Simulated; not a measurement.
Input for the program: R-wB97X-V/def2-TZVPPD on C2H4 (SMILES C=C) with ghost functions, monomers drawn apart or pushed together. Files ending in .json are basis or fitting sets from the Basis Set Exchange.

Input:
```yaml
crystal:
  periodic: [false, false, false]
  atoms:
    - {symbol: C, position_ang: [-0.35515557, -0.46886143, -0.01820082]}
    - {symbol: C, position_ang: [0.46626090, 0.57046372, 0.00286403]}
    - {symbol: H, position_ang: [-1.16453212, -0.53940923, -0.73511532]}
    - {symbol: H, position_ang: [-0.24691999, -1.28367929, 0.68632390]}
    - {symbol: H, position_ang: [1.27204872, 0.63552487, 0.72348020]}
    - {symbol: H, position_ang: [0.36671368, 1.39421373, -0.69384890]}
basis:
  gaussian:
    orbitals: def2-TZVPPD.json
    ghost_atoms:
      - {symbol: O, position_ang: [0.69571678, -0.94492541, 2.89921763]}
      - {symbol: Si, position_ang: [-0.31774340, 0.24809651, 3.44070473]}
      - {symbol: H, position_ang: [1.56752381, -1.01325249, 3.29508249]}
      - {symbol: H, position_ang: [-0.41869374, 0.21701113, 4.92204772]}
      - {symbol: H, position_ang: [-1.63496467, -0.02570493, 2.83867811]}
      - {symbol: H, position_ang: [0.15566318, 1.59477457, 3.04105672]}
hamiltonian:
  xc: {name: wB97X-V}
scf: {lower_state_search: off}
```

It printed:

```
Functional definition: wB97X-V
[...]
these checks for a lower state are left out or cut short: stability, starts, cluster_reference, orbital_swaps, neighbouring_geometries, increment
integrals: 0.32 GiB planned
1276 factors; their error is unknown
integrals: 0.36 GiB planned
413 factors; integrals over basis functions are off by at most 4.0e-5 eV
mean field: 1.67 GiB planned
mean field evaluation 1: about -2136.3359 eV, gradient 3.1e1 eV
mean field evaluation 2: about -2137.6603 eV, gradient 2.0e1 eV
mean field evaluation 4: about -2138.5574 eV, gradient 9.6e-2 eV
mean field evaluation 8: about -2138.5474 eV, gradient 2.2e-3 eV
mean field -2138.54737819 eV, -78.5901665892 hartree, gradient 4.1e-6 eV, S^2 0.000000; 0 other end points of the search recorded, 0 dependent functions left out
reference -2138.54737628 eV, -78.5901665189 hartree; 8, 8 occupied and 290, 290 virtual orbitals, 1276 factors
Total energy: -2138.54737628 eV, -78.5901665189 hartree
Checks for a lower state left out: stability, starts, cluster_reference, orbital_swaps, neighbouring_geometries, increment
```

The run converged.

Cost: roughly 9 core-seconds.
